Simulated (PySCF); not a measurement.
A mixed set of molecules.

All values: CAM-B3LYP/def2-SVPD (PySCF) at PBE0-D3(BJ)/def2-SVP geometries, gas phase, one conformer each. Core orbitals are frozen in the response; Δα² is half the sum of the squared differences of the principal polarisabilities. Atoms past krypton carry effective core potentials. The calculation is non-relativistic apart from the core potentials, for gallium too.

Problem. Rank by polarisability anisotropy Δα, lowest first.
A. `[O:1]=[C:2]([Cl:3])[c:4]1[cH:5][cH:6][s:7][cH:8]1` with O1–C2–C4–C5 0°
B. `C#Cc1cc[c]([GaH2])o1`
C. `C1C(C(F)(F)F)C1`
D. `[CH3:1][CH:2]([CH3:3])[SiH2:4][SiH:5]([NH2:6])[NH2:7]` with C1–C2–Si4–Si5 -50°, C2–Si4–Si5–N6 -162°, Si4–Si5–N6–H -95° and 52°, Si4–Si5–N7–H 27° and 178°
E. `FBF` (difluoroborane)

Solution. E (0.55 Å³), C (0.98 Å³), D (4.44 Å³), A (8.64 Å³), B (11.25 Å³).

Problem. Rank by mean static polarisability, lowest first.
A. `CC(C)[SiH2][SiH](N)N` (C3H14N2Si2)
B. `[CH2]=[Nb]([CH3])([CH3])[CH3]` (C4H11Nb)
C. `O=C(Cl)C1=CC=CS1` (C5H3ClOS)
D. `B(F)F` (BF2H)
E. `C#Cc1cc[c]([GaH2])o1` (C6H5GaO)
F. `FC(F)(F)C1CC1` (C4H5F3)

Solution. D (2.44 Å³), F (7.16 Å³), C (13.90 Å³), B (14.86 Å³), E (15.66 Å³), A (16.47 Å³).

Problem. Rank by vertical ionisation energy (ΔSCF), highest first.
A. `[CH2]=[Nb]([CH3])([CH3])[CH3]` (C4H11Nb)
B. `C1(C(F)(F)F)CC1` (C4H5F3)
C. `FBF` (BF2H)

Solution. C (14.30 eV), B (11.66 eV), A (8.00 eV).

All values together:

| SMILES | formula | μ (D) | HOMO (eV) | LUMO (eV) | α (Å³) | Δα (Å³) | electrons | α per electron (Å³) | ΔSCF removal energy (eV) |
| --- | --- | --- | --- | --- | --- | --- | --- | --- | --- |
| CC(C)[SiH2][SiH](N)N | C3H14N2Si2 | 0.73 | -8.02 | 1.06 | 16.47 | 4.44 | 74 | 0.223 | – |
| C#Cc1cc[c]([GaH2])o1 | C6H5GaO | 1.03 | -7.54 | -1.06 | 15.66 | 11.25 | 80 | 0.196 | – |
| FBF | BF2H | 0.97 | -12.50 | 0.65 | 2.44 | 0.55 | 24 | 0.101 | 14.30 |
| [CH2]=[Nb]([CH3])([CH3])[CH3] | C4H11Nb | 1.05 | -7.53 | -0.54 | 14.86 | 1.15 | 76 | 0.195 | 8.00 |
| O=C(Cl)c1ccsc1 | C5H3ClOS | 3.55 | -8.99 | -1.03 | 13.75 | 8.64 | 74 | 0.186 | – |
| O=C(Cl)c1cccs1 | C5H3ClOS | 4.28 | -8.98 | -1.38 | 13.90 | 8.81 | 74 | 0.188 | – |
| FC(F)(F)C1CC1 | C4H5F3 | 2.62 | -10.71 | 1.35 | 7.16 | 0.98 | 56 | 0.128 | 11.66 |

Conformers: `[CH3:1][CH:2]([CH3:3])[SiH2:4][SiH:5]([NH2:6])[NH2:7]` with C1–C2–Si4–Si5 -50°, C2–Si4–Si5–N6 -162°, Si4–Si5–N6–H -95° and 52°, Si4–Si5–N7–H 27° and 178°; `[O:1]=[C:2]([Cl:3])[c:4]1[cH:5][cH:6][s:7][cH:8]1` with O1–C2–C4–C5 0°; `[O:1]=[C:2]([Cl:3])[c:4]1[cH:5][cH:6][cH:7][s:8]1` with O1–C2–C4–C5 179°.

A dash marks a removal energy that wasn't run or isn't settled.

Problem. How closely does the mean polarisability follow the number of electrons in this set?

Solution. The correlation coefficient is 0.96; α per electron runs from 0.101 to 0.223 Å³.

Cost: 7 timed runs behind this (TDDFT CAM-B3LYP/def2-SVPD; inputs of 4 to 21 atoms) took 4.6 s to 4.4 min of wall time each (median 76 s), on one thread of various AMD EPYC, Arm Neoverse and Intel Xeon processors (where recorded). Some hosts were shared, so the times are rough.
